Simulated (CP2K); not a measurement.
**One shape, several levels: C2H6O (dimethyl ether)**

Wanted: a comparison of 4 runs (HF/3-21G, DFTB2-UFF, PM3, PM6) of C2H6O (dimethyl ether). 

The calculation is run with CP2K 2026.2.

3 further runs of the same task are left out: 3 set aside as unsound or not needed.

**1. Starting point**

C2H6O: 9 atoms, total charge 0, spin state singlet. As SMILES, `COC`. The C1–H6 distance was set to 1.980 Å, away from the relaxed value. At this shape a bond of the SMILES string is far longer than usual.

Bond lengths: C1–O2 1.399 Å, O2–C3 1.399 Å, C1–H4 1.100 Å, C1–H5 1.090 Å, C3–H7 1.100 Å, C3–H8 1.090 Å, C3–H9 1.100 Å. Angles: C1–O2–C3 112.1°, O2–C1–H4 111.6°, O2–C1–H5 107.7°, O2–C3–H7 111.6°, O2–C3–H8 107.7°, O2–C3–H9 111.6°, H4–C1–H5 108.9°, H7–C3–H8 108.9°, H7–C3–H9 108.2°, H8–C3–H9 108.9°.

**2. A single-point energy at HF/3-21G (run 1)**

Input file molecule.xyz:

```xyz
9

C     -0.493400     0.309118    -1.316157
O      0.483170    -0.691382    -1.266807
C      0.398840    -1.451162    -0.095167
H     -1.507860    -0.114552    -1.289017
H     -0.363340     0.853568    -2.251817
H     -0.312930     1.577090     0.193180
H     -0.573700    -1.957552    -0.010917
H      1.186710    -2.204022    -0.130737
H      0.540830    -0.829532     0.800813
```

Input file mol.inp:

```
&FORCE_EVAL
  METHOD Quickstep
  &DFT
    BASIS_SET_FILE_NAME ./3_21g.basis
    POTENTIAL_FILE_NAME POTENTIAL
    &QS
      METHOD GAPW
      EPS_DEFAULT 1.0E-10
    &END QS
    &MGRID
      CUTOFF 280
      REL_CUTOFF 50
      NGRIDS 4
    &END MGRID
    &POISSON
      PERIODIC NONE
      POISSON_SOLVER MULTIPOLE
    &END POISSON
    &SCF
      SCF_GUESS ATOMIC
      EPS_SCF 1.0E-07
      MAX_SCF 80
      ADDED_MOS 5
      &DIAGONALIZATION
        ALGORITHM STANDARD
      &END DIAGONALIZATION
      &MIXING
        METHOD DIRECT_P_MIXING
        ALPHA 0.4
      &END MIXING
    &END SCF
    &XC
      &XC_FUNCTIONAL NONE
      &END XC_FUNCTIONAL
      &HF
        FRACTION 1
        &SCREENING
          EPS_SCHWARZ 1.0E-10
        &END SCREENING
        &MEMORY
          MAX_MEMORY 1050
        &END MEMORY
      &END HF
    &END XC
    &PRINT
      &MOMENTS
        PERIODIC F
        REFERENCE COM
        MAX_MOMENT 1
      &END MOMENTS
      &MO ON
        ENERGIES T
        OCCUPATION_NUMBERS T
        NDIGITS 6
        &EACH
          QS_SCF 0
        &END EACH
        ADD_LAST NUMERIC
      &END MO
      &LOWDIN ON
      &END LOWDIN
      &HIRSHFELD OFF
      &END HIRSHFELD
    &END PRINT
  &END DFT
  &SUBSYS
    &CELL
      ABC 9.7 10.8 10.1
      PERIODIC NONE
    &END CELL
    &TOPOLOGY
      COORD_FILE_NAME molecule.xyz
      COORD_FILE_FORMAT XYZ
      &CENTER_COORDINATES
      &END CENTER_COORDINATES
    &END TOPOLOGY
    &KIND C
      BASIS_SET 3-21G
      POTENTIAL ALL
      LEBEDEV_GRID 194
      RADIAL_GRID 100
    &END KIND
    &KIND O
      BASIS_SET 3-21G
      POTENTIAL ALL
      LEBEDEV_GRID 194
      RADIAL_GRID 100
    &END KIND
    &KIND H
      BASIS_SET 3-21G
      POTENTIAL ALL
      LEBEDEV_GRID 194
      RADIAL_GRID 100
    &END KIND
  &END SUBSYS
&END FORCE_EVAL

&GLOBAL
  PROJECT_NAME mol
  RUN_TYPE ENERGY
  PRINT_LEVEL MEDIUM
&END GLOBAL
```

The run is started by

```console
OMP_NUM_THREADS=1 cp2k.psmp -i mol.inp -o mol.out
```

Output:

```text
CP2K| version string:                                       CP2K version 2026.2
[...]
 GLOBAL| Method name                                                        CP2K
[...]
 GLOBAL| Run type                                                         ENERGY
[...]
 DFT| Spin restricted Kohn-Sham (RKS) calculation                            RKS
 DFT| Multiplicity                                                             1
[...]
 DFT| Charge                                                                   0
[...]
 QS| Method:                                                                GAPW
[...]
 QS| Density cutoff [a.u.]:                                                140.0
[...]
 QS| Relative density cutoff [a.u.]:                                        25.0
[...]
                             - Atoms:                                          9
[...]
                             - Spherical basis functions:                     39
[...]
 Number of electrons:                                                         26
[...]
     1 P_Mix/Diag. 0.40E+00    0.5     0.53924029      -153.6200019262 -1.54E+02
[...]
    17 DIIS/Diag.  0.95E-07    0.3     0.00000003      -153.0739551364  2.84E-13
  *** SCF run converged in    17 steps ***
[...]
  Overlap energy of the core charge distribution:               0.00000381043390
  Self energy of the core charge distribution:               -139.59845721918731
  Core Hamiltonian energy:                                    -17.85800673267510
  Hartree energy:                                              48.24081133723303
  Exchange-correlation energy:                                  0.00000000000000
  Hartree-Fock Exchange energy:                               -20.44945134341334
[...]
                     Mulliken Population Analysis
 #  Atom  Element  Kind  Atomic population                           Net charge
       1     C        1          6.044544                             -0.044544
       2     O        2          8.640152                             -0.640152
       3     C        1          6.239095                             -0.239095
       4     H        3          0.796746                              0.203254
       5     H        3          0.766822                              0.233178
       6     H        3          1.113194                             -0.113194
       7     H        3          0.820625                              0.179375
       8     H        3          0.781478                              0.218522
       9     H        3          0.797343                              0.202657
 # Total charge                             26.000000                 -0.000000
[...]
  Dipole moment [Debye]
    X= -0.1231441E+01 Y= -0.1075898E+01 Z=  0.2164095E+00  Total=      1.6494954
 ENERGY| Total FORCE_EVAL ( QS ) energy [hartree]           -153.073955136354328
[...]
```

It took 7.2 s on 1 thread of Intel Xeon 6975P-C (Granite Rapids), shared host; peak memory 0.61 GiB.

**3. The energy at DFTB2-UFF (run 2)**

molecule.xyz is that of step 2.

Input file run.inp:

```
&GLOBAL
  PROJECT_NAME run
  RUN_TYPE ENERGY
  PRINT_LEVEL MEDIUM
&END GLOBAL

&FORCE_EVAL
  METHOD QS
  &DFT
    &QS
      METHOD DFTB
      EPS_DEFAULT 1.0E-10
      &DFTB
        SELF_CONSISTENT T
        DISPERSION T
        &PARAMETER
          PARAM_FILE_PATH DFTB/scc
          PARAM_FILE_NAME scc_parameter
          UFF_FORCE_FIELD uff_table
        &END PARAMETER
      &END DFTB
    &END QS
    # no periodic images
    &POISSON
      PERIODIC NONE
      POISSON_SOLVER ANALYTIC
    &END POISSON
    # self-consistent field
    &SCF
      SCF_GUESS ATOMIC
      EPS_SCF 1.0E-07
      MAX_SCF 50
      &OT
        MINIMIZER DIIS
        PRECONDITIONER FULL_ALL
      &END OT
      &OUTER_SCF
        EPS_SCF 1.0E-07
        MAX_SCF 5
      &END OUTER_SCF
    &END SCF
    &PRINT
      &MOMENTS
        PERIODIC F
        REFERENCE COM
        MAX_MOMENT 1
      &END MOMENTS
      &MO_CUBES
        NLUMO 3
        NHOMO -1
        WRITE_CUBE F
      &END MO_CUBES
      &HIRSHFELD OFF
      &END HIRSHFELD
    &END PRINT
  &END DFT
  &SUBSYS
    &CELL
      ABC 12.7 13.8 13.1
      PERIODIC NONE
    &END CELL
    &TOPOLOGY
      COORD_FILE_NAME molecule.xyz
      COORD_FILE_FORMAT XYZ
      &CENTER_COORDINATES
      &END CENTER_COORDINATES
    &END TOPOLOGY
  &END SUBSYS
&END FORCE_EVAL
```

The run is started by

```console
OMP_NUM_THREADS=1 cp2k.psmp -i run.inp > run.out 2>&1
```

Output:

```text
CP2K| version string:                                       CP2K version 2026.2
[...]
 GLOBAL| Method name                                                        CP2K
[...]
 GLOBAL| Run type                                                         ENERGY
[...]
                             - Atoms:                                          9
[...]
                             - Spherical basis functions:                     18
[...]
 Number of electrons:                                                         20
[...]
     1 OT DIIS     0.15E+00    0.0     0.38705124        -7.0318334325 -7.03E+00
[...]
    48 OT DIIS     0.15E+00    0.0     0.00000008        -8.6186183562 -2.66E-14
  *** SCF run converged in    48 steps ***
[...]
 TB_DIPOLE| Moment [Debye]         -0.00314776      -3.48088428      -0.76485534
 TB_DIPOLE| Derivative [a.u.]       0.00000000       0.00000000       0.00000000
 *** WARNING in qs_scf_post_tb.F:608 :: Printing of MO cube files not ***
 *** implemented for TB methods.                                      ***
 ENERGY| Total FORCE_EVAL ( QS ) energy [hartree]             -8.618618356180725
[...]
```

Run time: 1.1 s. Hardware: 1 thread of Intel Xeon 6975P-C (Granite Rapids), shared host; peak memory 0.19 GiB.

Run 3 isn't shown in full; the table further down has it.

**4. A single-point energy at PM6 (run 4)**

Input file molecule.inp:

```
&FORCE_EVAL
    METHOD Quickstep
    &DFT
        &QS
            METHOD PM6
            EPS_DEFAULT 1.0E-10
            &SE
                &COULOMB
                    CUTOFF [angstrom] 50
                    RC_RANGE [angstrom] 0
                &END
                &EXCHANGE
                    CUTOFF [angstrom] 50
                    RC_RANGE [angstrom] 0
                &END
            &END
        &END
        &POISSON
            PERIODIC NONE
            POISSON_SOLVER ANALYTIC
        &END
        &SCF
            SCF_GUESS ATOMIC
            EPS_SCF 1.0E-07
            MAX_SCF 100
            ADDED_MOS 2
            &DIAGONALIZATION
                ALGORITHM STANDARD
            &END
            &MIXING
                METHOD DIRECT_P_MIXING
                ALPHA 0.4
            &END
        &END
        &PRINT
            &MOMENTS
                PERIODIC F
                REFERENCE COM
                MAX_MOMENT 1
            &END
            &MO ON
                ENERGIES T
                OCCUPATION_NUMBERS T
                NDIGITS 6
                &EACH
                    QS_SCF 0
                &END
                ADD_LAST NUMERIC
            &END
            &HIRSHFELD OFF
            &END
        &END
    &END
    &SUBSYS
        &CELL
            ABC 18.7 19.8 19.1
            PERIODIC NONE
        &END
        &COORD
            C     -0.493400     0.309118    -1.316157
            O      0.483170    -0.691382    -1.266807
            C      0.398840    -1.451162    -0.095167
            H     -1.507860    -0.114552    -1.289017
            H     -0.363340     0.853568    -2.251817
            H     -0.312930     1.577090     0.193180
            H     -0.573700    -1.957552    -0.010917
            H      1.186710    -2.204022    -0.130737
            H      0.540830    -0.829532     0.800813
        &END
        &TOPOLOGY
            &CENTER_COORDINATES
            &END
        &END
    &END
&END
&GLOBAL
    PROJECT_NAME molecule
    RUN_TYPE ENERGY
    PRINT_LEVEL MEDIUM
&END
```

The run is started by

```console
OMP_NUM_THREADS=1 cp2k.psmp molecule.inp > molecule.out
```

Output:

```text
CP2K| version string:                                       CP2K version 2026.2
[...]
 GLOBAL| Method name                                                        CP2K
[...]
 GLOBAL| Run type                                                         ENERGY
[...]
                             - Atoms:                                          9
[...]
                             - Spherical basis functions:                     18
[...]
 Number of electrons:                                                         20
[...]
     1 P_Mix/Diag. 0.40E+00    0.0     0.75128228       -17.4531399043 -1.75E+01
[...]
    21 DIIS/Diag.  0.56E-07    0.0     0.00000008       -22.5555276490  1.42E-14
  *** SCF run converged in    21 steps ***
  Core-core repulsion energy [eV]:                           1127.03266424544609
  Core Hamiltonian energy [eV]:                              -996.26458567215604
  Two-electron integral energy [eV]:                        -1489.07039903670989
  Electronic energy [eV]:                                   -1740.79978519051087
  Total energy [eV]:                                         -613.76712094506502
  Atomic reference energy [eV]:                               615.97196913287678
  Heat of formation [kcal/mol]:                                50.84501112555109
[...]
 SE_DIPOLE| Moment [Debye]          1.10350130      -0.20210725      -1.53143644
 SE_DIPOLE| Derivative [a.u.]       0.00000000       0.00000000       0.00000000
 ENERGY| Total FORCE_EVAL ( QS ) energy [hartree]            -22.555527649035177
[...]
```

Run time: 0.9 s. Hardware: 1 thread of Intel Xeon 6975P-C (Granite Rapids), shared host; peak memory 0.19 GiB.

**5. All runs side by side**

```
run      level  scheme  iteration cap  energy (Eh)  dipole moment (D)  wall time
  1   HF/3-21G    GAPW             80  -153.073955               1.65      7.2 s
  2  DFTB2-UFF       –             50    -8.618618               3.56      1.1 s
  3        PM3       –             40   -22.762146               1.03      1.3 s
  4        PM6       –            100   -22.555528               1.90      0.9 s
```

**6. Results**

| quantity | value |
| --- | --- |
| run 4: total energy | -22.55553 Eh |
| run 4: dipole moment | 1.90 D |
| run 4: HOMO energy | -8.59 eV |
| run 4: LUMO energy | 0.58 eV |
| run 4: HOMO–LUMO gap | 9.17 eV |
| run 4: heat of formation | 50.8 kcal/mol |

What this shows: The dipole moment (its size) runs from 1.03 D (PM3) to 3.56 D (DFTB2-UFF). Some of these are taken from atomic charges alone. In runs 1, 2, 3, 4 a closed-shell determinant meets a far-stretched bond, which it describes badly. Force-field and semi-empirical energies have zeros of their own, so their totals don't compare. All runs together took 11 s, the longest 7.2 s.
